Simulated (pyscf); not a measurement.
Single points on ωB97X-D3(BJ)/def2-SVP structures (PySCF, gas phase). Correlated levels are frozen-core, on RHF or UHF. ΔMP2 is the change of the MP2 total energy from the triple- to the quadruple-zeta basis.

Problem. Estimate the classical barrier height and the reaction energy of H₂Al–Cl + ethylene (H₂C=CH₂) → H₂Al–CH₂–CH₂–Cl at CCSD(T)/def2-TZVPP + ΔMP2(QZVPP). The step runs on the singlet surface, breaks Al–Cl and forms C–Cl, Al–C; take the separated reactants as zero.

Solution. ΔE‡ = 18.2 kcal/mol, ΔE = +16.4 kcal/mol. Zero-point energy shifts the barrier by +2.0 kcal/mol. It is an addition across a multiple bond or ene-type step, with an imaginary mode of 322i cm⁻¹. On the reactant side the descent ends in a bound adduct (not fully relaxed), 14.7 kcal/mol under the separated species and 27.7 kcal/mol under the saddle at ωB97X-D3(BJ)/def2-TZVP. What is counted as broken (Al–Cl) persists as a longer contact within the product molecule. At ωB97X-D3(BJ)/def2-TZVP the barrier from the zero used here is 13.0 kcal/mol. The same reactants have a lower exit, to H₃C–CH₂–AlH–Cl (barrier +2.4 kcal/mol at ωB97M-D3(BJ)/def2-TZVP, against +16.5 kcal/mol here). H₂Al–CH₂–CH₂–Cl is closed by a dative Al–Cl contact. H₂Al–CH₂–CH₂–Cl lies 48.6 kcal/mol over its isomer H₃C–CH₂–AlH–Cl (electronic energy, ωB97M-D3(BJ)/def2-TZVP). One saddle was located; it need not be the lowest between these sides. The CCSD(T) − MP2 part came from the unnamed code, without density fitting, on the same reference.
